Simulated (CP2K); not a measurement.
# CH6Si (methylsilane): SVWN5/def2-SVPD (electric field (0, 0.005, 0) a.u., ngrids 4)

What is the energy change on altering one bond length of CH6Si (methylsilane) at SVWN5/def2-SVPD (electric field (0, 0.005, 0) a.u., ngrids 4)? Input form: an ASE script.

The calculation is run with CP2K 2026.2.

3 further runs of the same task are left out: 1 that didn't finish, 2 set aside as unsound or not needed. Runs told in other sessions of the task aren't counted.

### Step 1. The molecule

CH6Si: 8 atoms, total charge 0, spin state singlet. As SMILES, `C[SiH3]`. The shape is that of a PBE0-D4/def2-TZVP optimisation.

Bond lengths: C1–Si2 1.871 Å, C1–H3 1.092 Å, C1–H4 1.092 Å, C1–H5 1.092 Å, Si2–H6 1.488 Å, Si2–H7 1.488 Å, Si2–H8 1.488 Å. Some angles: C1–Si2–H6 110.7°, C1–Si2–H7 110.7°, C1–Si2–H8 110.7°, Si2–C1–H3 110.8°, Si2–C1–H4 110.8°, Si2–C1–H5 110.8°, H6–Si2–H7 108.2°, H6–Si2–H8 108.2°, H7–Si2–H8 108.2°, H3–C1–H4 108.1°.

### Step 2. Energy and gradient at SVWN5/def2-SVPD (electric field (0, 0.005, 0) a.u., ngrids 4)

File molecule.xyz:

```xyz
8

C     -0.181500     0.239740    -0.940300
Si     0.162420    -0.214550     0.841500
H     -1.240470     0.112510    -1.175580
H      0.395470    -0.391420    -1.619800
H      0.086600     1.280720    -1.133860
H     -0.624960     0.646220     1.765390
H      1.605560    -0.040010     1.159870
H     -0.203110    -1.633210     1.102780
```

File job.py:

```python
import numpy as np
from ase.io import read
from ase.calculators.cp2k import CP2K

atoms = read("molecule.xyz")
atoms.set_cell([11.4, 11.5, 12.0])
atoms.center()
cp2k_input = """
&FORCE_EVAL
    METHOD QS
    &DFT
        BASIS_SET_FILE_NAME ./def2_svpd.basis
        POTENTIAL_FILE_NAME POTENTIAL
        &QS
            METHOD GAPW
            EPS_DEFAULT 1.0E-10
        &END QS
        ! real-space grids
        &MGRID
            CUTOFF 280
            REL_CUTOFF 60
            NGRIDS 4
        &END MGRID
        &POISSON
            PERIODIC NONE
            POISSON_SOLVER MULTIPOLE
        &END POISSON
        &SCF
            SCF_GUESS ATOMIC
            EPS_SCF 5.0E-07
            MAX_SCF 40
            &OT
                MINIMIZER DIIS
                PRECONDITIONER FULL_ALL
            &END OT
            &OUTER_SCF
                EPS_SCF 5.0E-07
                MAX_SCF 6
            &END OUTER_SCF
        &END SCF
        ! functional
        &XC
            &XC_FUNCTIONAL
                &LDA_X
                &END LDA_X
                &LDA_C_VWN
                &END LDA_C_VWN
            &END XC_FUNCTIONAL
        &END XC
        &EXTERNAL_POTENTIAL
            FUNCTION A*(Y-B)
            PARAMETERS A B
            VALUES -0.005 5.75
            UNITS hartree*bohr^-1 angstrom
        &END EXTERNAL_POTENTIAL
        &PRINT
            &MOMENTS
                PERIODIC F
                REFERENCE COM
                MAX_MOMENT 1
            &END MOMENTS
            &MO_CUBES
                NLUMO 3
                NHOMO -1
                WRITE_CUBE F
            &END MO_CUBES
            &HIRSHFELD OFF
            &END HIRSHFELD
        &END PRINT
    &END DFT
    ! atoms, cell and kinds
    &SUBSYS
        &KIND C
            BASIS_SET def2-SVPD
            POTENTIAL ALL
        &END KIND
        &KIND Si
            BASIS_SET def2-SVPD
            POTENTIAL ALL
        &END KIND
        &KIND H
            BASIS_SET def2-SVPD
            POTENTIAL ALL
        &END KIND
    &END SUBSYS
&END FORCE_EVAL
"""
cp2k = CP2K(command="cp2k.psmp -s", label="calc", inp=cp2k_input, basis_set=None, basis_set_file=None, potential_file=None, pseudo_potential=None, xc=None, cutoff=None, max_scf=None, charge=None, uks=False,
            force_eval_method=None, print_level="LOW", poisson_solver=None, stress_tensor=False)
atoms.calc = cp2k
e = atoms.get_potential_energy()
f = atoms.get_forces()
print(f"energy = {e:.6f} eV")
print("forces (eV/angstrom):")
for s, v in zip(atoms.get_chemical_symbols(), f):
    print(f"{s:2s} {v[0]:10.5f} {v[1]:10.5f} {v[2]:10.5f}")
```

Run with:

```
$ OMP_NUM_THREADS=1 python job.py
```

Output:

```text
energy = -8966.110224 eV
forces (eV/angstrom):
C     0.10759   -0.21865    0.56232
Si   -0.05807    0.28476   -0.30774
H    -0.54153   -0.04144   -0.11855
H     0.30258   -0.30708   -0.35905
H     0.13212    0.52693   -0.08244
H    -0.14831    0.11668    0.18157
H     0.28237   -0.01285    0.06708
H    -0.07798   -0.34912    0.05637
```

calc.out, cut to the lines that bear on the results:

```text
CP2K| version string:                                       CP2K version 2026.2
[...]
 GLOBAL| Method name                                                        CP2K
[...]
 GLOBAL| Run type                                                   ENERGY_FORCE
[...]
                             - Atoms:                                          8
[...]
                             - Spherical basis functions:                     92
[...]
  Dipole moment [Debye]
[... 8 lines left out ...]
 Fermi Energy [eV] :   -7.922050
[...]
 WARNING : did not converge in ot_eigensolver
 number of iterations          299  exceeded maximum
 current gradient / target gradient   3.6849948108263174E-004  /    1.0000000000000001E-005
[...]
 HOMO - LUMO gap [eV] :    7.595099
[...]
 ENERGY| Total FORCE_EVAL ( QS ) energy [hartree]           -329.498502220834098
[...]
```

Run time: 35 s. Hardware: 1 thread of Arm Neoverse V2, shared host; peak memory 0.77 GiB.

### Step 3. The distorted shape

File molecule.xyz:

```xyz
8

C      0.290943    -0.276738    -1.494651
Si     0.634863    -0.731028     0.287149
H     -0.768027    -0.403968    -1.729931
H      0.867913    -0.907898    -2.174151
H      0.559043     0.764242    -1.688211
H     -0.624960     0.646220     1.765390
H      2.078003    -0.556488     0.605519
H      0.269333    -2.149688     0.548429
```

File calc.py:

```python
import numpy as np
from ase.io import read
from ase.calculators.cp2k import CP2K

atoms = read("molecule.xyz")
atoms.set_cell([11.4, 11.5, 12.5])
atoms.center()
inp = """
&FORCE_EVAL
  METHOD QUICKSTEP
  &DFT
    BASIS_SET_FILE_NAME ./def2_svpd.basis
    POTENTIAL_FILE_NAME POTENTIAL
    &QS
      METHOD GAPW
      EPS_DEFAULT 1.0E-10
    &END QS
    &MGRID
      CUTOFF 280
      REL_CUTOFF 60
      NGRIDS 4
    &END MGRID
    &POISSON
      PERIODIC NONE
      POISSON_SOLVER MULTIPOLE
    &END POISSON
    &SCF
      SCF_GUESS ATOMIC
      EPS_SCF 5.0E-07
      MAX_SCF 40
      &OT
        MINIMIZER DIIS
        PRECONDITIONER FULL_ALL
      &END OT
      &OUTER_SCF
        EPS_SCF 5.0E-07
        MAX_SCF 6
      &END OUTER_SCF
    &END SCF
    &XC
      &XC_FUNCTIONAL
        &LDA_X
        &END LDA_X
        &LDA_C_VWN
        &END LDA_C_VWN
      &END XC_FUNCTIONAL
    &END XC
    &EXTERNAL_POTENTIAL
      FUNCTION A*(Y-B)
      PARAMETERS A B
      VALUES -0.005 5.75
      UNITS hartree*bohr^-1 angstrom
    &END EXTERNAL_POTENTIAL
    &PRINT
      &MOMENTS
        PERIODIC F
        REFERENCE COM
        MAX_MOMENT 1
      &END MOMENTS
      &MO_CUBES
        NLUMO 3
        NHOMO -1
        WRITE_CUBE F
      &END MO_CUBES
      &HIRSHFELD OFF
      &END HIRSHFELD
    &END PRINT
  &END DFT
  &SUBSYS
    &KIND C
      BASIS_SET def2-SVPD
      POTENTIAL ALL
    &END KIND
    &KIND Si
      BASIS_SET def2-SVPD
      POTENTIAL ALL
    &END KIND
    &KIND H
      BASIS_SET def2-SVPD
      POTENTIAL ALL
    &END KIND
  &END SUBSYS
&END FORCE_EVAL
"""
calc = CP2K(command="cp2k.psmp -s", label="calc", inp=inp, basis_set=None, basis_set_file=None, potential_file=None, pseudo_potential=None, xc=None, cutoff=None, max_scf=None, charge=None, uks=False,
            force_eval_method=None, print_level="LOW", poisson_solver=None, stress_tensor=False)
atoms.calc = calc
print("E / eV:", round(atoms.get_potential_energy(), 6))
forces = atoms.get_forces()
print(np.array2string(forces, precision=5, suppress_small=True))
print("largest force / (eV/A): %.4f" % np.linalg.norm(forces, axis=1).max())
```

Run with:

```
$ OMP_NUM_THREADS=1 python calc.py
```

Output:

```text
E / eV: -8963.867658
[[-0.08239 -0.00981  0.74073]
 [-1.40762  1.72804  1.18333]
 [-0.53173 -0.03553 -0.12495]
 [ 0.37778 -0.39142 -0.30986]
 [ 0.12651  0.52301 -0.0916 ]
 [ 1.49538 -1.67106 -1.74751]
 [ 0.201    0.11225  0.18847]
 [-0.18017 -0.25623  0.16408]]
largest force / (eV/A): 2.8430
```

calc.out, cut to the lines that bear on the results:

```text
CP2K| version string:                                       CP2K version 2026.2
[...]
 GLOBAL| Method name                                                        CP2K
[...]
 GLOBAL| Run type                                                   ENERGY_FORCE
[...]
                             - Atoms:                                          8
[...]
                             - Spherical basis functions:                     92
[...]
  Dipole moment [Debye]
[... 8 lines left out ...]
 Fermi Energy [eV] :   -6.258170
[...]
 WARNING : did not converge in ot_eigensolver
 number of iterations          299  exceeded maximum
 current gradient / target gradient   3.8397637332941687E-004  /    1.0000000000000001E-005
[...]
 HOMO - LUMO gap [eV] :    3.816513
[...]
 ENERGY| Total FORCE_EVAL ( QS ) energy [hartree]           -329.416089415798751
[...]
```

Run time: 44 s. Hardware: 1 thread of Arm Neoverse V2, shared host; peak memory 0.77 GiB.

### Step 4. What came out

At SVWN5/def2-SVPD (electric field (0, 0.005, 0) a.u., ngrids 4):

```
                                                          quantity          value
                                         first shape: total energy  -329.49850 Eh
                                        first shape: dipole moment         1.12 D
                                        first shape: HOMO–LUMO gap        7.60 eV
                                     distorted shape: total energy  -329.41609 Eh
                                    distorted shape: dipole moment         1.73 D
                                    distorted shape: HOMO–LUMO gap        3.82 eV
energy change with the Si2–H6 bond stretched from 1.488 to 2.381 Å       2.243 eV
```

One bond (distorted shape) is far stretched, which a spin-restricted single reference describes badly; a broken-symmetry solution may lie lower. With the Si2–H6 bond stretched from 1.488 to 2.381 Å the energy rises by 2.24 eV (216 kJ/mol). The first shape isn't relaxed at this level, so the change isn't measured from a minimum. A restricted reference can't describe the breaking bond well at this length.
